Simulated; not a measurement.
Consider the substitution at a C–F bond: `FC1(F)CC1` + NH₃ → `NC1(F)CC1` + H–F.

Calculated with an electronic-structure code (gas phase, PBE0-D4/def2-TZVP geometries, no zero-point term in ΔE). CCSD(T)/CBS is the MP2 limit (def2-TZVPP, def2-QZVPP) plus CCSD(T) − MP2 in def2-TZVPP, frozen cores. This one scheme is used for every species. DFT in def2-TZVPP. One conformer a species, not always the lowest.

CCSD(T)/CBS gives -0.34 eV.

Another level gave -0.20 eV. Which?
A. PBE0/def2-TZVPP
B. HF/def2-TZVPP
C. CCSD(T)/def2-TZVPP
D. r2SCAN/def2-TZVPP

D. r2SCAN -0.20, PBE0 -0.25, HF/def2-TZVPP -0.14, CCSD(T)/def2-TZVPP -0.30 eV.

Largest T1 diagnostic among the species: 0.011.

In def2-TZVPP, CCSD(T) changes the Hartree–Fock value by −0.16 eV (the triples alone add −0.01 eV) and MP2 changes it by −0.25 eV. The D4 term adds −0.06 eV with B3LYP and −0.03 eV with PBE0; it sums over pairs of atoms, weighted by their polarisabilities, and B3LYP, whose exchange is more repulsive, gets the larger term.

B3LYP here is the variant with VWN-RPA as its local correlation; programs differ in this.

CCSD(T)/CBS has its own doubt, a few kJ/mol and more with outer-core shells, so smaller differences from it don't rank the levels.

Wall times of runs on species here (2 to 11 atoms): PBE0-D4/def2-TZVPP single point (4 runs), 0.15 to 3.1 s each; CCSD(T)/def2-TZVPP single point (4 runs), 0.25 s to 2.4 min each. They ran on 2 to 4 threads of AMD EPYC 7R13 or Arm Neoverse V1 (where recorded). Some hosts were shared, so the times are rough. The program was a development build.
